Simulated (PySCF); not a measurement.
# SiS (SMILES [Si-]#[S+]) at 6 levels

Aim: a comparison of 6 runs (PBE/STO-3G, UPBE0/STO-3G, wB97X-V/STO-3G, CCSDT/STO-3G, NEVPT2(10,8)/STO-3G, UCCSD(T)/STO-3G) of SiS. 

The results are computed with PySCF 2.14.0.

### Step 1. The molecule

SiS has 2 atoms, charge 0, and is taken as a singlet. SMILES: `[Si-]#[S+]`. The Si1–S2 distance was set to 2.315 Å, away from the relaxed value.

Bond lengths: Si1–S2 2.315 Å.

### Step 2. The energy at PBE/STO-3G (run 1)

The input, job.py:

```python
from pyscf import gto, dft

molecule = gto.M(
    atom='''
Si       0.000000       0.000000      -0.385879
S        0.000000       0.000000       1.929321
''',
    verbose=4,
    basis='sto-3g',
    max_memory=1860,
)

myscf = dft.RKS(molecule)
myscf.xc = 'pbe'
myscf.conv_tol = 1e-10
myscf.grids.level = 5
myscf.kernel()
if not myscf.converged:
    myscf = myscf.newton().run(myscf.mo_coeff, myscf.mo_occ)

e_tot = myscf.e_tot
print('E = %.10f Eh' % e_tot)
```

On the command line:

```console
$ OMP_NUM_THREADS=1 python job.py
```

The log of the run:

```text
PySCF version 2.14.0

[INPUT] num. atoms = 2
[INPUT] num. electrons = 30
[INPUT] charge = 0
[INPUT] spin (= nelec alpha-beta = 2S) = 0
[INPUT] symmetry False subgroup None
[INPUT] Mole.unit = angstrom
[INPUT] Symbol           X                Y                Z      unit          X                Y                Z       unit  Magmom
[INPUT]  1 Si     0.000000000000   0.000000000000  -0.385879000000 AA    0.000000000000   0.000000000000  -0.729205627221 Bohr   0.0
[INPUT]  2 S      0.000000000000   0.000000000000   1.929321000000 AA    0.000000000000   0.000000000000   3.645888296372 Bohr   0.0

nuclear repulsion = 51.1989008492053
number of shells = 10
number of NR pGTOs = 54
number of NR cGTOs = 18
basis = sto-3g
ecp = {}

[... 60 lines left out ...]
converged SCF energy = -679.485840268844
E = -679.4858402688 Eh
```

Run time: 1.8 s. Hardware: 1 thread of Arm Neoverse V2, shared host; peak memory 0.17 GiB.

### Step 3. A single-point energy at UPBE0/STO-3G (run 2)

The input, input.py:

```python
from pyscf import gto, dft

molecule = gto.M(
    atom=[
    ('Si', (0.000000, 0.000000, -0.385879)),
    ('S', (0.000000, 0.000000, 1.929321)),
],
    verbose=4,
    max_memory=1860,
    charge=0,
    basis='sto-3g',
    spin=0,
)

mf = dft.UKS(molecule, xc='pbe0')
mf.conv_tol = 1e-10
mf.grids.level = 5
mf.kernel()
if not mf.converged:
    mf = mf.newton().run(mf.mo_coeff, mf.mo_occ)
for _ in range(3):
    mo, _, stable, _ = mf.stability(return_status=True)
    if stable:
        break
    mf.kernel(mf.make_rdm1(mo, mf.mo_occ))

e_final = mf.e_tot
print(f'total energy: {e_final:.8f} hartree')
```

On the command line:

```console
$ OMP_NUM_THREADS=1 python input.py
```

The log of the run:

```text
PySCF version 2.14.0

[INPUT] num. atoms = 2
[INPUT] num. electrons = 30
[INPUT] charge = 0
[INPUT] spin (= nelec alpha-beta = 2S) = 0
[INPUT] symmetry False subgroup None
[INPUT] Mole.unit = angstrom
[INPUT] Symbol           X                Y                Z      unit          X                Y                Z       unit  Magmom
[INPUT]  1 Si     0.000000000000   0.000000000000  -0.385879000000 AA    0.000000000000   0.000000000000  -0.729205627221 Bohr   0.0
[INPUT]  2 S      0.000000000000   0.000000000000   1.929321000000 AA    0.000000000000   0.000000000000   3.645888296372 Bohr   0.0

nuclear repulsion = 51.1989008492053
number of shells = 10
number of NR pGTOs = 54
number of NR cGTOs = 18
basis = sto-3g
ecp = {}

[... 126 lines left out ...]
converged SCF energy = -679.560774299467  <S^2> = 1.5987212e-14  2S+1 = 1
[... 144 lines left out ...]
converged SCF energy = -679.560774299457  <S^2> = 4.8981263e-11  2S+1 = 1
[... 128 lines left out ...]
converged SCF energy = -679.561708562227  <S^2> = 0.24885563  2S+1 = 1.4125943
[... 2 lines left out ...]
total energy: -679.56170856 hartree
```

Run time: 18 s. Hardware: 1 thread of Arm Neoverse V2, shared host; peak memory 0.29 GiB.

Runs 3 to 4 aren't shown in full; the table further down has their settings and results.

### Step 4. The energy at NEVPT2(10,8)/STO-3G (run 5)

The input, calc.py:

```python
import numpy
from pyscf import gto, scf, mp, mcscf, mrpt

mol = gto.M(
    atom=[
    ('Si', (0.000000, 0.000000, -0.385879)),
    ('S', (0.000000, 0.000000, 1.929321)),
],
    basis='sto-3g',
    verbose=3,
    max_memory=1860,
    spin=0,
)

myscf = mol.RHF()
myscf.conv_tol = 1e-10
myscf.kernel()
if not myscf.converged:
    myscf = myscf.newton().run(myscf.mo_coeff, myscf.mo_occ)

pt = mp.MP2(scf.addons.convert_to_uhf(myscf)).run()
noons, natorbs = mcscf.addons.make_natural_orbitals(pt)
print('natural occupations', numpy.round(noons[:40], 4))
cas = mcscf.CASSCF(myscf, 8, 10)
cas.fix_spin_(ss=0.0)
cas.natorb = True
cas.kernel(natorbs)
e_pt2 = mrpt.NEVPT(cas).kernel()
e_tot = cas.e_tot + e_pt2
print(f'total energy: {e_tot:.8f} hartree')
```

On the command line:

```console
$ OMP_NUM_THREADS=1 python calc.py
```

The log of the run:

```text
converged SCF energy = -678.635556982656
E(UMP2) = -678.759122930589  E_corr = -0.123565947932219
E(SCS-UMP2) = -678.754728130499  E_corr = -0.119171147842206
natural occupations [2.     2.     2.     2.     2.     2.     2.     1.9999 1.9998 1.9998
 1.9981 1.9828 1.926  1.9114 1.9114 0.0971 0.0971 0.0765]
CASSCF energy = -678.783282002964
CASCI E = -678.783282002964  E(CI) = -18.8887391621766  S^2 = 0.0000000
Sr    (-1)',   E = -0.00000000000000
Si    (+1)',   E = -0.00016901230514
Sijrs (0)  ,   E = 0.00000000000000
Sijr  (+1) ,   E = -0.00000000000000
Srsi  (-1) ,   E = -0.00000000000000
Srs   (-2) ,   E = 0.00000000000000
Sij   (+2) ,   E = -0.00188677867850
Sir   (0)' ,   E = -0.00000000000000
Nevpt2 Energy = -0.002055790983636
total energy: -678.78533779 hartree
```

Wall time 1.9 s (1 thread of Arm Neoverse V2, shared host); peak memory 0.13 GiB.

### Step 5. The energy at UCCSD(T)/STO-3G (run 6)

The input, job.py:

```python
from pyscf import gto, scf, cc

mol = gto.Mole()
mol.atom = 'Si 0.000000 0.000000 -0.385879; S 0.000000 0.000000 1.929321'
mol.basis = 'sto-3g'
mol.verbose = 3
mol.max_memory = 1860
mol.charge = 0
mol.build()

myscf = scf.UHF(mol)
myscf.conv_tol = 1e-10
myscf.kernel()
if not myscf.converged:
    myscf = myscf.newton().run(myscf.mo_coeff, myscf.mo_occ)
for _ in range(3):
    mo, _, stable, _ = myscf.stability(return_status=True)
    if stable:
        break
    myscf.kernel(myscf.make_rdm1(mo, myscf.mo_occ))

mycc = cc.CCSD(myscf, frozen=10)
mycc.kernel()
e_t = mycc.ccsd_t()
e_tot = mycc.e_tot + e_t
print('E(%s) = %.9f' % ('CCSD(T)', e_tot))
```

On the command line:

```console
$ OMP_NUM_THREADS=1 python job.py
```

The log of the run:

```text
converged SCF energy = -678.635556982661  <S^2> = 2.4502711e-10  2S+1 = 1
<class 'pyscf.scf.uhf.UHF'> wavefunction has an internal instability
converged SCF energy = -678.662314853438  <S^2> = 1.2804279  2S+1 = 2.4742093
<class 'pyscf.scf.uhf.UHF'> wavefunction has an internal instability
converged SCF energy = -678.687670522381  <S^2> = 0.93113416  2S+1 = 2.1735999
<class 'pyscf.scf.uhf.UHF'> wavefunction is stable in the internal stability analysis
E(UCCSD) = -678.7724307157991  E_corr = -0.08476019341765001
UCCSD(T) correction = -0.00596933974194694
E(CCSD(T)) = -678.778400056
```

Run time: 0.91 s. Hardware: 1 thread of Arm Neoverse V2, shared host; peak memory 0.12 GiB.

### Step 6. All runs side by side

```csv
run,level,follow instability,nlc grid,integration grid,energy (Eh),dipole moment (D) of the reference,HOMO energy (eV),LUMO energy (eV),wall time
1,PBE/STO-3G,–,–,5,-679.485840,1.77,-1.59,0.95,1.8 s
2,UPBE0/STO-3G,yes,–,5,-679.561709,1.94,-2.28,1.55,18 s
3,wB97X-V/STO-3G,–,1,5,-679.685869,2.59,-4.48,3.82,6.9 s
4,CCSDT/STO-3G,–,–,–,-678.783837,3.63,-4.16,5.28,0.76 s
5,"NEVPT2(10,8)/STO-3G",–,–,–,-678.785338,3.63,-4.16,5.28,1.9 s
6,UCCSD(T)/STO-3G,yes,–,–,-678.778400,1.75,-5.04,5.91,0.91 s
```

### Step 7. What came out

| quantity | value |
| --- | --- |
| run 6: total energy | -678.77840 Eh |
| run 6: dipole moment (Hartree–Fock density) | 1.75 D |
| run 6: HOMO energy (Hartree–Fock orbitals) | -5.04 eV |
| run 6: LUMO energy (Hartree–Fock orbitals) | 5.91 eV |
| run 6: HOMO–LUMO gap (Hartree–Fock orbitals) | 10.95 eV |
| run 6: correlation energy (10 core orbitals frozen) | -90.7 mEh |
| run 6: (T) correction | -5.97 mEh |
| run 6: ⟨S²⟩ of the reference determinant | 0.931 |
| run 6: T1 diagnostic | 0.173 |

In words: Among the runs that give it from their own density at one geometry, the dipole moment runs from 1.77 D (PBE/STO-3G) to 2.59 D (wB97X-V/STO-3G). Totals of different functionals can't be ranked against each other. In runs 4, 6 the T1 diagnostic is large, so a single reference may not serve. In runs 1, 2, 3, 4, 5, 6 the basis is minimal, so dipoles, gaps and forces are rough. Spin contamination of the reference: run 6 ⟨S²⟩ = 0.93, run 2 ⟨S²⟩ = 0.25. All runs together took 30 s, the longest 18 s.
